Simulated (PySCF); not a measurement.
Compound: 1-chloro-2-methylpropene, C4H7Cl.
Bonds: C1–C2, C2–C3, C2–C4 (double), C4–Cl5. Hydrogens: H6, H7, H8 on C1; H9, H10, H11 on C3; H12 on C4.

Computed with PySCF at CAM-B3LYP/def2-SVPD, non-relativistic, on one gas-phase PBE0-D3(BJ)/def2-SVP geometry that isn't relaxed in the solvent. The solvent is an IEF-PCM continuum (Bondi radii, 1.10 Å for H, scaled by 1.2), and excitations are vertical TDDFT with non-equilibrium linear response and a frozen core. Only the electrostatic response of the medium enters.

Gas-phase singlets (H = HOMO, L = LUMO):

```csv
state,E (eV),λ (nm),f,leading configurations
S1,6.521,190,0.000,"H→L 54%, H→L+2 28%"
S2,6.663,186,0.004,"H→L+2 50%, H→L 35%"
S3,6.699,185,0.416,H→L+1 96%
S4,7.476,166,0.006,H→L+3 88%
S5,7.670,162,0.000,H-1→L+1 94%
```

**Question.** How does the list change in tetrahydrofuran (ε = 7.426)?

**Answer.** 
```
state  E (eV)  λ (nm)      f  leading configurations  change by rank (eV)
   S1   6.508     191  0.001     H→L+2 80%, H→L+8 9%               -0.013
   S2   6.626     187  0.533                 H→L 97%               -0.037
   S3   6.665     186  0.003               H→L+1 90%               -0.034
   S4   7.578     164  0.005               H→L+3 89%               +0.102
   S5   7.832     158  0.000               H-1→L 94%               +0.162
```

**Question.** What are the lowest 5 singlets in acetonitrile (ε = 35.69)?

**Answer.** 
| state | E (eV) | λ (nm) | f | leading configurations | change by rank (eV) |
| --- | --- | --- | --- | --- | --- |
| S1 | 6.499 | 191 | 0.001 | H→L+2 77%, H→L+8 9% | -0.022 |
| S2 | 6.654 | 186 | 0.521 | H→L 97% | -0.009 |
| S3 | 6.677 | 186 | 0.003 | H→L+1 88% | -0.022 |
| S4 | 7.598 | 163 | 0.005 | H→L+3 89% | +0.122 |
| S5 | 7.862 | 158 | 0.000 | H-1→L 94% | +0.192 |

**Question.** The ground-state energy changes by -0.106 eV from gas to acetonitrile. By how much does the total energy of gas-phase S3 change?

**Answer.** E(S3) = E(S0) + excitation energy, so it changes by -0.106 − 0.045 = -0.151 eV: it is lowered more than the ground state, which is what a red shift means. This is the vertical state, with the slow part of the continuum still set for S0.

**Question.** How do the frontier levels move from gas to acetonitrile?

**Answer.** 
```tsv
orbital	gas (eV)	solvent (eV)	change (eV)	Löwdin shares, gas	Löwdin shares, solvent
LUMO+2	1.68	1.60	-0.08	Cl5 60 %, C4 11 %, C3 7 %, H9 6 %	Cl5 63 %, C1 9 %, C4 9 %
LUMO+1	1.25	1.46	+0.21	C4 30 %, C2 29 %, Cl5 10 %, C3 6 %	Cl5 20 %, C3 16 %, C1 14 %, C4 12 %
LUMO	1.25	1.37	+0.12	C1 24 %, C3 13 %, H7 8 %, Cl5 7 %	C2 30 %, C4 30 %, Cl5 10 %, C3 6 %
HOMO	-8.20	-8.18	+0.02	C4 29 %, Cl5 27 %, C2 26 %, C1 5 %	C4 30 %, C2 26 %, Cl5 25 %, C1 6 %
HOMO-1	-10.14	-10.26	-0.12	Cl5 76 %, C4 11 %, H12 4 %	Cl5 74 %, C4 11 %, H12 5 %
HOMO-2	-11.50	-11.46	+0.04	Cl5 62 %, C4 21 %, C2 6 %	C1 23 %, C2 22 %, C3 20 %, Cl5 12 %
HOMO-3	-11.63	-11.62	+0.01	C1 22 %, C2 22 %, C3 20 %, Cl5 12 %	Cl5 64 %, C4 19 %, C2 5 %, C3 4 %
```

The HOMO–LUMO gap goes from 9.44 to 9.54 eV. Rows go by rank; for HOMO-3, HOMO-2, LUMO and LUMO+1 the atom shares or the degeneracy differ between the runs, so the row needn't follow one orbital. Shares within a degenerate set are those of one arbitrary member.

Run times: 3 timed runs behind this (TDDFT CAM-B3LYP/def2-SVPD; inputs of 12 atoms) needed 26 to 35 s of wall time each, on one thread (processor not recorded).
